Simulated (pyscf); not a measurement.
# Hydrogen exchange through an ion pair: `[F][SiH]([F])[F]` + `[NH3]` → `[F][SiH]([F])[F]` + `[NH3]`

Gas phase, singlet surface, charge 0. Bonds broken: Si2–H5, N6–H7. Bonds formed: Si2–H7, H5–N6. PySCF, gas phase, ωB97X-D3(BJ)/def2-SVP geometries.

Transition state (Å):

```xyz
9

F     -0.8241    -1.0847     2.0552
Si    -1.3140    -0.9266     0.4863
F     -1.1718    -2.4781    -0.0602
F     -2.9509    -0.8027     0.6723
H     -0.9325     1.1924    -0.9329
N      0.0506     1.3818    -1.2575
H      0.4260     0.5172    -0.7913
H      0.1405     1.3477    -2.2795
H      0.4372     2.2434    -0.8552
```

One imaginary mode, 660i cm⁻¹; descent along it reached the two sides named. At the saddle both exchanging hydrogens sit on N, far from Si: it is an ion pair of NH₄⁺ and SiF₃⁻, not a compact four-centre ring.

| bond | change | reactant side (Å) | saddle | product side |
|---|---|---|---|---|
| Si2–H5 | breaks | 1.465 | 2.579 | 4.5 |
| N6–H7 | breaks | 1.021 | 1.052 | 2.513 |
| Si2–H7 | forms | 4.5 | 2.597 | 1.465 |
| H5–N6 | forms | 2.518 | 1.052 | 1.021 |

Electronic energies relative to the separated reactants (kcal/mol):

```csv
level,barrier,reaction energy,reverse barrier
ωB97X-D3(BJ)/def2-TZVP,50.9,0.0,50.9
PBE/def2-TZVP,42.7,0.0,42.7
r²SCAN/def2-TZVP,50.3,0.0,50.3
B3LYP-D3(BJ)/def2-TZVP,47.9,0.0,47.9
PBE0-D3(BJ)/def2-TZVP,46.2,0.0,46.2
M06-2X/def2-TZVP,52.1,0.0,52.1
ωB97M-D3(BJ)/def2-TZVP,49.4,0.0,49.4
HF/def2-TZVP,63.4,0.0,63.4
```

With ωB97M-D3(BJ)/def2-TZVP energies and thermal terms (ideal gas, 1 atm, RRHO with modes under 100 cm⁻¹ raised to 100, one conformer, R ln 2 for chiral ones without a mode under 150 cm⁻¹), in kcal/mol:

| T (K) | ΔH‡ | ΔG‡ | ΔH | ΔG |
|---|---|---|---|---|
| 298 | 51.4 | 59.1 | 0.0 | 0.0 |
| 600 | 51.6 | 66.8 | 0.0 | 0.0 |
| 900 | 51.9 | 74.3 | 0.0 | 0.0 |
| 1200 | 52.4 | 81.7 | 0.0 | 0.0 |

The same reactants have a lower exit, to HF + H₂N–SiH(F)–F (barrier +25.2 kcal/mol at ωB97M-D3(BJ)/def2-TZVP, against +49.4 kcal/mol here). This is the saddle that the search found; another between the same sides may lie lower.
